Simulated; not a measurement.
Two structures of C3H6O2, singlet, reached by relaxing down either side of one saddle point (PBE0-D4/def2-TZVP). Energies are electronic, without zero-point energy. Computed with an electronic-structure code (basis: def2-TZVPP and def2-QZVPP); correlated methods freeze the cores. Extrapolation: Hartree–Fock as exp(−7.88 √X), correlation as X^−2.97. First:

| atom | x (Å) | y (Å) | z (Å) |
| --- | --- | --- | --- |
| H1 | 2.1413 | 0.6736 | 1.3556 |
| C2 | 1.6326 | 0.7174 | 0.3961 |
| C3 | 0.3168 | 0.0092 | 0.4942 |
| O4 | -0.3340 | 0.0370 | -0.6782 |
| C5 | -1.6008 | -0.6121 | -0.6842 |
| O6 | -0.1213 | -0.5204 | 1.4791 |
| H7 | 2.2483 | 0.2532 | -0.3766 |
| H8 | 1.4735 | 1.7571 | 0.1039 |
| H9 | -1.4930 | -1.6689 | -0.4357 |
| H10 | -1.9897 | -0.4966 | -1.6936 |
| H11 | -2.2738 | -0.1496 | 0.0392 |

Second:

| atom | x (Å) | y (Å) | z (Å) |
| --- | --- | --- | --- |
| H1 | 0.6098 | 0.1908 | 2.0476 |
| C2 | 1.6963 | 0.8064 | -0.0440 |
| C3 | 0.4536 | 0.3771 | 0.1743 |
| O4 | -0.4221 | 0.2084 | -0.8215 |
| C5 | -1.4605 | -0.7404 | -0.6358 |
| O6 | -0.0813 | 0.1023 | 1.3856 |
| H7 | 2.0369 | 0.9690 | -1.0545 |
| H8 | 2.3592 | 1.0319 | 0.7794 |
| H9 | -1.0542 | -1.7284 | -0.4018 |
| H10 | -1.9911 | -0.7812 | -1.5853 |
| H11 | -2.1467 | -0.4359 | 0.1559 |

Q: Which bonds change from the first to the second?

A: C₃H₆O₂ (COC(C)=O) → C₃H₆O₂ (C=C(O)OC); bonds formed: H1–O6; bonds broken: H1–C2.

Q: Give the saddle point's structure and its height above each. (Judge from chemistry; the value comes from the calculation.)

A: By the calculation: 3.212 eV above the first and 1.951 eV above the second (CCSD(T) at an estimated basis limit (MP2 extrapolated from triple and quadruple zeta, plus CCSD(T) − MP2 in triple zeta)).
```xyz
11
angstrom
H 1.3125 -0.0153 1.4258
C 1.7156 0.7550 0.1854
C 0.4002 0.2352 0.1913
O -0.3925 0.0817 -0.8311
C -1.5825 -0.6867 -0.6259
O 0.0863 -0.1947 1.3620
H 2.2923 0.7797 -0.7321
H 1.7959 1.6597 0.7863
H -1.3568 -1.5875 -0.0557
H -1.9502 -0.9349 -1.6187
H -2.3208 -0.0924 -0.0874
```

T1 diagnostic: at most 0.017.

For scale, one of the runs: CCSD(T)/def2-TZVPP, 239 basis functions, launched by `dft run in.yaml --threads 4 --pin off --events-out ev --progress --plain --max-ram 9574MiB`. Hardware: 4 CPU threads of a Oxide Virtual Turin-like, shared host. Wall time 110 s; peak host memory 5 GiB.
